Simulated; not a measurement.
The same path of H4Si + H5NSi (12 atoms, charge 0, multiplicity 1) was run twice with different band settings. Lost on the way: Si1–H2, N6–H12. Made: Si1–N6, H2–H12.

These are results of RKS PBE0-D4/6-31G* in the program, not measurements.

Relaxed end points:

```xyz
12
Properties=species:S:1:pos:R:3
Si 0.329 0.123 -0.194
H 0.716 -0.424 1.134
H 1.590 0.328 -0.973
H -0.336 1.446 -0.069
H -0.509 -0.841 -0.956
N -2.208 -0.350 1.406
H -2.842 -0.733 0.715
Si -2.668 1.144 2.177
H -3.825 1.065 3.126
H -1.491 1.636 2.945
H -3.033 2.103 1.099
H -1.863 -1.096 1.998
```

```xyz
12
Properties=species:S:1:pos:R:3
Si -0.452 0.496 -0.395
H -0.672 -2.310 2.663
H 0.579 1.264 0.353
H -0.746 1.227 -1.665
H 0.074 -0.847 -0.771
N -1.828 0.313 0.652
H -2.507 -0.384 0.367
Si -2.326 1.363 1.946
H -2.916 0.557 3.053
H -1.115 2.083 2.423
H -3.347 2.377 1.546
H -0.884 -1.738 2.235
```

Common settings: movable images 5; climbing image yes; spring 5.0 eV/Å²; optimiser quadratic models (default); force threshold 0.05 eV/Å; iteration limit 60; end points relaxed.

| run | start path |
| --- | --- |
| 1 | through a guess of the saddle point |
| 2 | straight line |

Problem. What does each run give, and how far can it be trusted?

Solution. Run 1: converged after 25 iterations, highest image 1.946 eV above the first end. Neighbouring images differ by up to 1.7 eV, so the band resolves the path poorly. A vibrational analysis at the climbing image gives one clearly imaginary mode, 1429i cm⁻¹: a first-order saddle point.
Run 2: converged after 20 iterations, highest image 1.946 eV above the first end. Neighbouring images differ by up to 1.7 eV, so the band resolves the path poorly. Another band between the same ends (5 images) ends at a top of the same energy, where a vibrational analysis finds 1 clearly imaginary mode.
The orbitals stay closed-shell, which can raise the energy where a bond breaks towards radicals; this wasn't checked here.

Wall times: PBE0-D4/6-31G* relaxation (2 runs, 12 atoms), 39 to 62 s each; PBE0-D4/6-31G* vibrational analysis, 2.5 min; PBE0-D4/6-31G* path search (2 runs, 12 atoms), 4.8 to 6.3 min each. They ran on one thread of Arm Neoverse V2. Launch command: `dft run input.yaml --threads 1 --pin off --max-ram 2048MiB --backend cpu --events-out ev --progress --plain --runs-dir out`. Each time covers all that its run computed. The hosts were shared with other jobs. The program was a development build.
